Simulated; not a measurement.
Calculated with an electronic-structure code (gas phase, PBE0-D4/def2-TZVP geometries, no zero-point term in ΔE). CBS: MP2 limit from def2 TZ/QZ plus the TZ coupled-cluster correction, frozen cores. This one scheme is used for every species. DFT in def2-TZVPP. HSE06 is defined as in plane-wave codes. Each species was taken in one conformer, which may not be the lowest.

`C=NC(=N)F` + H₂ → `C=NC=N` + H–F  (hydrogenolysis of a C–F bond)

```
             level  ΔE (eV)
           BLYP-D4    -0.49
            B97M-V    -0.48
      CAM-B3LYP-D4    -0.52
           ωB97M-V    -0.53
           r2SCAN0    -0.52
             HSE06    -0.57
  CCSD(T)/def2-SVP    -0.49
SCS-MP2/def2-TZVPP    -0.68
```

(1) What does CCSD(T)/CBS give? (An estimate is asked.)

Largest T1 diagnostic among the species: 0.014.

## Answers

(1) The program gave: -0.70 eV. The listed levels differ from it by 0.21, 0.22, 0.18, 0.17, 0.18, 0.13, 0.21, 0.02 eV.

At CCSD(T), def2-SVP lies +0.21 eV from the extrapolated value and def2-TZVPP +0.04 eV. From BLYP to BHLYP (50 % exact exchange), in def2-TZVPP and without D4, ΔE moves by −0.07 eV.

CCSD(T)/CBS has its own doubt, a few kJ/mol and more with outer-core shells, so smaller differences from it don't rank the levels.

Wall times of runs on species here (2 to 8 atoms): BLYP-D4/def2-TZVPP single point (4 runs), 0.1 to 2 s each; PBE0-D4/def2-TZVP vibrational analysis (4 runs), 0.15 s to 1.8 min each. They ran on 2 threads of Arm Neoverse V1 (where recorded). Some hosts were shared, and the program was a development build.
